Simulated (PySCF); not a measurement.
# CH₂O: excited-state relaxation, vibronic structure

What do calculations give for the excited-state relaxation, vibronic structure of CH₂O (`C=O`)?

Programs: PySCF 2.14.0, with routines of our own; each step states its level. All values are computed. Atoms count from 0.

## 1. The system as given

4 atoms, charge 0, multiplicity 1; geometry from: GFN2-xTB.

## 2. Optimising the geometry at PBE/6-31+G*

The job: settings as JSON, then the geometry in Å.

```
{"job": {"xc": "PBE", "basis": "6-31+G*", "grid": 1, "kind": "geom"}, "charge": 0, "multiplicity": 1}
C      0.003175     0.001019    -0.005928
O      1.176539    -0.209213    -0.014559
H     -0.748437    -0.806190     0.003826
H     -0.421043     1.019157    -0.006192
```

Launch:

```console
$ OMP_NUM_THREADS=1 python excited_run.py task.json out
```

The driver reads the jobs from task.json and runs them one after another.

Log:

```text
step   0  E = -114.37248238  max force = 0.044921
step   1  E = -114.37400536  max force = 0.001210
step   2  E = -114.37400597  max force = 0.000487
step   3  E = -114.37400705  max force = 0.000143
optimisation converged
```

Wall time 1.6 s (1 thread of Arm Neoverse V2, shared host); peak memory 0.24 GiB.

Relaxation path:

```tsv
step	energy from step 0 (eV)	largest force component (eV/Å)
0	0.0000	2.3099
1	-0.0414	0.0622
2	-0.0415	0.0250
3	-0.0415	0.0074
```

Distances of close pairs at the start and the end, largest changes first:

```tsv
bond	before (Å)	after (Å)	change (Å)
C0–O1	1.192	1.218	+0.026
C0–H3	1.103	1.120	+0.017
C0–H2	1.103	1.120	+0.017
```

The next job starts from the end point, and lists it.

```tsv
at the end point	value
point group (found at 0.08 Å tolerance)	C2v
rotational constants (GHz, main isotopes)	277.9, 38.010, 33.437
dipole moment (D)	2.36
```

## 3. Excited-state relaxation: TDA PBE/6-31+G*

The job: settings as JSON, then the geometry in Å.

```
{"job": {"kind": "xopt", "state": "S1", "method": "TDA", "freq": true, "xc": "PBE", "basis": "6-31+G*", "grid": 1}, "charge": 0, "multiplicity": 1}
C      0.059415    -0.000105    -0.015713
O      1.258059    -0.216707    -0.025039
H     -0.692002    -0.830027    -0.006046
H     -0.356082     1.039580    -0.016275
```

With the program's defaults for keys left out, this is: TDA PBE/6-31+G* excited-state geometry optimisation, gas phase.

Log:

```text
final grid: 15304 points
cycle   1  E = -114.2668255522  dE =  1.963e-01  |g| = 7.119e-01  |ddm| = 1.766e+00
cycle   2  E = -113.3012149428  dE =  9.656e-01  |g| = 2.171e+00  |ddm| = 2.679e+00
cycle   3  E = -114.3722357632  dE = -1.071e+00  |g| = 7.938e-02  |ddm| = 2.188e+00
cycle   4  E = -114.3728324747  dE = -5.967e-04  |g| = 6.657e-02  |ddm| = 1.207e-01
cycle   5  E = -114.3739896086  dE = -1.157e-03  |g| = 8.193e-03  |ddm| = 5.897e-02
cycle   6  E = -114.3740068389  dE = -1.723e-05  |g| = 1.007e-03  |ddm| = 8.776e-03
cycle   7  E = -114.3740070475  dE = -2.086e-07  |g| = 7.883e-05  |ddm| = 9.605e-04
cycle   8  E = -114.3740070484  dE = -9.111e-10  |g| = 3.806e-05  |ddm| = 7.979e-05
cycle   9  E = -114.3740070487  dE = -3.165e-10  |g| = 1.920e-06  |ddm| = 3.034e-05
converged SCF energy = -114.3740070487

vertical S1 at the ground-state geometry: 3.8446 eV
step    E(state)/Eh    max force   excitation/eV  root
  0    -114.23429892   0.108447     3.7918      1
  1    -114.24095417   0.022066     3.3536      1
  2    -114.24264251   0.012373     3.3060      1
  3    -114.24334075   0.004371     3.2031      1
  4    -114.24373857   0.004773     3.0106      1
  5    -114.24401590   0.008771     2.8795      1
  6    -114.24425632   0.005498     2.9134      1
  7    -114.24255846   0.012083     2.5775      1
  8    -114.24415841   0.005302     2.7910      1
  9    -114.24438753   0.002515     2.8522      1
 10    -114.24440250   0.001311     2.8595      1
 11    -114.24440503   0.000283     2.8699      1
optimisation converged
vertical emission 2.8699 eV, adiabatic 3.5267 eV, Stokes shift 0.9746 eV, reorganisation 0.3179 (excited) and 0.6567 eV (ground)
zero-point change -0.0765 eV, 0-0 energy 3.4502 eV
frequencies of the excited state (cm-1): 645 883 1266 1310 2958 3064
```

It took 27 s on 1 thread of Arm Neoverse V2, shared host; peak memory 0.26 GiB.

Key values:

```tsv
quantity	value
vertical absorption, S1	3.84 eV
adiabatic energy, S1	3.53 eV
vertical emission, S1	2.87 eV
Stokes shift, S1	0.97 eV
geometry moved (RMSD), S1	0.173 Å
```

Bonds of the start that changed most:

```tsv
bond	start (Å)	end (Å)
C0–O1	1.218	1.316
C0–H3	1.120	1.106
C0–H2	1.120	1.106
```

## 4. Excited-state relaxation: UKS PBE/6-31+G*

The job: settings as JSON, then the geometry in Å.

```
{"job": {"kind": "xopt", "state": "T1", "method": "UKS", "freq": true, "xc": "PBE", "basis": "6-31+G*", "grid": 1}, "charge": 0, "multiplicity": 1}
C      0.059415    -0.000105    -0.015713
O      1.258059    -0.216707    -0.025039
H     -0.692002    -0.830027    -0.006046
H     -0.356082     1.039580    -0.016275
```

Method: UKS PBE/6-31+G* excited-state geometry optimisation, gas phase.

Log:

```text
final grid: 15304 points
cycle   1  E = -114.2668255522  dE =  1.963e-01  |g| = 7.119e-01  |ddm| = 1.766e+00
cycle   2  E = -113.3012149428  dE =  9.656e-01  |g| = 2.171e+00  |ddm| = 2.679e+00
cycle   3  E = -114.3722357632  dE = -1.071e+00  |g| = 7.938e-02  |ddm| = 2.188e+00
cycle   4  E = -114.3728324747  dE = -5.967e-04  |g| = 6.657e-02  |ddm| = 1.207e-01
cycle   5  E = -114.3739896086  dE = -1.157e-03  |g| = 8.193e-03  |ddm| = 5.897e-02
cycle   6  E = -114.3740068389  dE = -1.723e-05  |g| = 1.007e-03  |ddm| = 8.776e-03
cycle   7  E = -114.3740070475  dE = -2.086e-07  |g| = 7.883e-05  |ddm| = 9.605e-04
cycle   8  E = -114.3740070484  dE = -9.111e-10  |g| = 3.806e-05  |ddm| = 7.979e-05
cycle   9  E = -114.3740070487  dE = -3.165e-10  |g| = 1.920e-06  |ddm| = 3.034e-05
converged SCF energy = -114.3740070487

vertical T1 at the ground-state geometry: 3.3051 eV
step    E(state)/Eh    max force   <S^2>
  0    -114.25400020   0.102230    2.0031
  1    -114.26062563   0.033184    2.0033
  2    -114.26152946   0.008763    2.0034
  3    -114.26179686   0.004067    2.0034
  4    -114.26248574   0.032165    2.0035
  5    -114.26302369   0.026945    2.0035
  6    -114.25211542   0.053192    2.0036
  7    -114.26566737   0.007352    2.0034
  8    -114.26586862   0.002276    2.0034
  9    -114.26589647   0.000338    2.0034
 10    -114.26589729   0.000109    2.0034
optimisation converged
vertical emission 1.9723 eV, adiabatic 2.9418 eV, Stokes shift 1.3328 eV, reorganisation 0.3633 (excited) and 0.9695 eV (ground)
zero-point change -0.0932 eV, 0-0 energy 2.8487 eV
frequencies of the excited state (cm-1): 776 827 1230 1321 2815 2888
```

Wall time 15 s (1 thread of Arm Neoverse V2, shared host); peak memory 0.26 GiB.

In short:

```tsv
quantity	value
vertical gap at the ground-state geometry, T1	3.31 eV
adiabatic energy, T1	2.94 eV
vertical gap at the relaxed geometry, T1	1.97 eV
difference of the two gaps, T1	1.33 eV
geometry moved (RMSD), T1	0.246 Å
```

Bonds of the start that changed most:

```tsv
bond	start (Å)	end (Å)
C0–O1	1.218	1.304
C0–H2	1.120	1.118
C0–H3	1.120	1.118
```

## 5. Excited-state relaxation: TDA PBE/6-31+G*

The job: settings as JSON, then the geometry in Å.

```
{"job": {"kind": "xopt", "state": "T1", "method": "TDA", "xc": "PBE", "basis": "6-31+G*", "grid": 1}, "charge": 0, "multiplicity": 1}
C      0.059415    -0.000105    -0.015713
O      1.258059    -0.216707    -0.025039
H     -0.692002    -0.830027    -0.006046
H     -0.356082     1.039580    -0.016275
```

With the program's defaults for keys left out, this is: TDA PBE/6-31+G* excited-state geometry optimisation, gas phase.

Log:

```text
final grid: 15304 points
cycle   1  E = -114.2668255522  dE =  1.963e-01  |g| = 7.119e-01  |ddm| = 1.766e+00
cycle   2  E = -113.3012149428  dE =  9.656e-01  |g| = 2.171e+00  |ddm| = 2.679e+00
cycle   3  E = -114.3722357632  dE = -1.071e+00  |g| = 7.938e-02  |ddm| = 2.188e+00
cycle   4  E = -114.3728324747  dE = -5.967e-04  |g| = 6.657e-02  |ddm| = 1.207e-01
cycle   5  E = -114.3739896086  dE = -1.157e-03  |g| = 8.193e-03  |ddm| = 5.897e-02
cycle   6  E = -114.3740068389  dE = -1.723e-05  |g| = 1.007e-03  |ddm| = 8.776e-03
cycle   7  E = -114.3740070475  dE = -2.086e-07  |g| = 7.883e-05  |ddm| = 9.605e-04
cycle   8  E = -114.3740070484  dE = -9.111e-10  |g| = 3.806e-05  |ddm| = 7.979e-05
cycle   9  E = -114.3740070487  dE = -3.165e-10  |g| = 1.920e-06  |ddm| = 3.034e-05
converged SCF energy = -114.3740070487

vertical T1 at the ground-state geometry: 3.1565 eV
step    E(state)/Eh    max force   excitation/eV  root
  0    -114.25974169   0.120584     3.0994      1
  1    -114.26852285   0.040860     2.7009      1
  2    -114.26994073   0.009791     2.5050      1
  3    -114.27058904   0.007210     2.3566      1
  4    -114.27209094   0.012571     2.0275      1
  5    -114.25496911   0.038717     0.7782      1
  6    -114.27050992   0.018892     1.4414      1
  7    -114.27351571   0.011436     1.8249      1
  8    -114.27300286   0.008311     2.0413      1
  9    -114.27391168   0.005084     1.9245      1
 10    -114.27389501   0.005860     1.6900      1
 11    -114.27419815   0.003086     1.7826      1
 12    -114.27423249   0.001273     1.7767      1
 13    -114.27423725   0.000222     1.7699      1
optimisation converged
vertical emission 1.7699 eV, adiabatic 2.7149 eV, Stokes shift 1.3866 eV, reorganisation 0.4417 (excited) and 0.9450 eV (ground)
```

Run time: 8.7 s. Hardware: 1 thread of Arm Neoverse V2, shared host; peak memory 0.28 GiB.

Key values:

```tsv
quantity	value
vertical gap at the ground-state geometry, T1	3.16 eV
adiabatic energy, T1	2.71 eV
vertical gap at the relaxed geometry, T1	1.77 eV
difference of the two gaps, T1	1.39 eV
geometry moved (RMSD), T1	0.234 Å
```

Bonds of the start that changed most:

```tsv
bond	start (Å)	end (Å)
C0–O1	1.218	1.315
C0–H2	1.120	1.111
C0–H3	1.120	1.111
```

## 6. Vibronic structure: TDA PBE/6-31+G*

The job: settings as JSON, then the geometry in Å.

```
{"job": {"kind": "vib", "tda": true, "freq": true, "xc": "PBE", "basis": "6-31+G*", "grid": 1}, "charge": 0, "multiplicity": 1}
C      0.059415    -0.000105    -0.015713
O      1.258059    -0.216707    -0.025039
H     -0.692002    -0.830027    -0.006046
H     -0.356082     1.039580    -0.016275
```

Method: TDA PBE/6-31+G* vertical-gradient vibronic structure (displaced harmonic oscillators, Condon), gas phase.

Log:

```text
final grid: 15304 points
cycle   1  E = -114.2668255522  dE =  1.963e-01  |g| = 7.119e-01  |ddm| = 1.766e+00
cycle   2  E = -113.3012149428  dE =  9.656e-01  |g| = 2.171e+00  |ddm| = 2.679e+00
cycle   3  E = -114.3722357632  dE = -1.071e+00  |g| = 7.938e-02  |ddm| = 2.188e+00
cycle   4  E = -114.3728324747  dE = -5.967e-04  |g| = 6.657e-02  |ddm| = 1.207e-01
cycle   5  E = -114.3739896086  dE = -1.157e-03  |g| = 8.193e-03  |ddm| = 5.897e-02
cycle   6  E = -114.3740068389  dE = -1.723e-05  |g| = 1.007e-03  |ddm| = 8.776e-03
cycle   7  E = -114.3740070475  dE = -2.086e-07  |g| = 7.883e-05  |ddm| = 9.605e-04
cycle   8  E = -114.3740070484  dE = -9.111e-10  |g| = 3.806e-05  |ddm| = 7.979e-05
cycle   9  E = -114.3740070487  dE = -3.165e-10  |g| = 1.920e-06  |ddm| = 3.034e-05
converged SCF energy = -114.3740070487

Singlet excitations (eV, f): 3.845 (0.0000)  6.304 (0.0356)  7.121 (0.0213)  7.305 (0.0499)  7.781 (0.0000)  8.889 (0.0012)

State S1  3.8446 eV  f = 0.00000  H->L 1.00
  relaxed dipole 1.617 D, largest gradient of the excitation energy 0.1208 Eh/bohr
  mode    cm-1        S   lambda/meV  Raman
    4   1773.9    0.9674     212.8   1.000
    5   2838.5    0.0284      10.0   0.075
    3   1496.8    0.0414       7.7   0.030
  reorganisation energy 0.2304 eV, total S 1.037, 0-0 3.6141 eV
  absorption maximum 3.834 eV, width 0.460 eV

State S2  6.3044 eV  f = 0.03561  H->L+1 1.00
  relaxed dipole 3.695 D, largest gradient of the excitation energy 0.0052 Eh/bohr
  mode    cm-1        S   lambda/meV  Raman
    3   1496.8    0.0379       7.0   1.000
  reorganisation energy 0.0077 eV, total S 0.041, 0-0 6.2967 eV
  absorption maximum 6.297 eV, width 0.038 eV

State S4  7.3050 eV  f = 0.04987  H->L+3 0.99
  relaxed dipole 0.230 D, largest gradient of the excitation energy 0.0199 Eh/bohr
  mode    cm-1        S   lambda/meV  Raman
    3   1496.8    0.3555      66.0   1.000
    4   1773.9    0.0207       4.5   0.082
    5   2838.5    0.0101       3.5   0.102
  reorganisation energy 0.0741 eV, total S 0.386, 0-0 7.2309 eV
  absorption maximum 7.231 eV, width 0.038 eV

State T1  3.1565 eV  f = 0.00000  H->L 1.00
  relaxed dipole 1.507 D, largest gradient of the excitation energy 0.1331 Eh/bohr
  mode    cm-1        S   lambda/meV  Raman
    4   1773.9    1.1233     247.1   1.000
    5   2838.5    0.0555      19.5   0.127
    3   1496.8    0.0276       5.1   0.017
  reorganisation energy 0.2717 eV, total S 1.206, 0-0 2.8848 eV
  absorption maximum 3.105 eV, width 0.466 eV
```

Wall time 0.93 s (1 thread of Arm Neoverse V2, shared host); peak memory 0.28 GiB.

## 7. Outcome

| quantity | value |
| --- | --- |
| point group | C2v |
| rotational constants (main isotopes) | 277.94, 38.01, 33.44 GHz |
| vertical absorption, S1 (step 3, TDA PBE/6-31+G*) | 3.84 eV |
| adiabatic energy, S1 (step 3, TDA PBE/6-31+G*) | 3.53 eV |
| vertical emission, S1 (step 3, TDA PBE/6-31+G*) | 2.87 eV |
| Stokes shift, S1 (step 3, TDA PBE/6-31+G*) | 0.97 eV |
| vertical gap at the ground-state geometry, T1 (step 4, UKS PBE/6-31+G*) | 3.31 eV |
| adiabatic energy, T1 (step 4, UKS PBE/6-31+G*) | 2.94 eV |
| vertical gap at the relaxed geometry, T1 (step 4, UKS PBE/6-31+G*) | 1.97 eV |
| difference of the two gaps, T1 (step 4, UKS PBE/6-31+G*) | 1.33 eV |
| vertical gap at the ground-state geometry, T1 (step 5, TDA PBE/6-31+G*) | 3.16 eV |
| adiabatic energy, T1 (step 5, TDA PBE/6-31+G*) | 2.71 eV |
| vertical gap at the relaxed geometry, T1 (step 5, TDA PBE/6-31+G*) | 1.77 eV |
| difference of the two gaps, T1 (step 5, TDA PBE/6-31+G*) | 1.39 eV |
| S1: vertical, reorganisation, 0-0, total S (step 6, TDA PBE/6-31+G*, modes from PBE/6-31+G*) | 3.84, 0.23, 3.61 eV; 1.0 |
| S2: vertical, reorganisation, 0-0, total S (step 6, TDA PBE/6-31+G*, modes from PBE/6-31+G*) | 6.30, 0.01, 6.30 eV; 0.0 |
| S4: vertical, reorganisation, 0-0, total S (step 6, TDA PBE/6-31+G*, modes from PBE/6-31+G*) | 7.30, 0.07, 7.23 eV; 0.4 |

In words: Relaxing lowered the energy by 0.041 eV in 3 steps; the bonded pair that moved most is C0–O1, from 1.192 to 1.218 Å. In step 3 (excited-state relaxation), among the bonds C0–O1 changes most, from 1.218 to 1.316 Å. In step 4 (excited-state relaxation), among the bonds C0–O1 changes most, from 1.218 to 1.304 Å. The atoms move far more than that, so angles or torsions carry the main change. Where no frequencies were run, the relaxed excited state may be a saddle. In step 5 (excited-state relaxation), among the bonds C0–O1 changes most, from 1.218 to 1.315 Å. The vibronic model keeps the ground-state modes and shifts them along the gradient alone, so it can miss much of the relaxation that a full optimisation finds. ΔSCF (UKS) and response values aren't on one footing and may follow different states, so their differences aren't method errors alone, and singlets and triplets from the two don't rank.
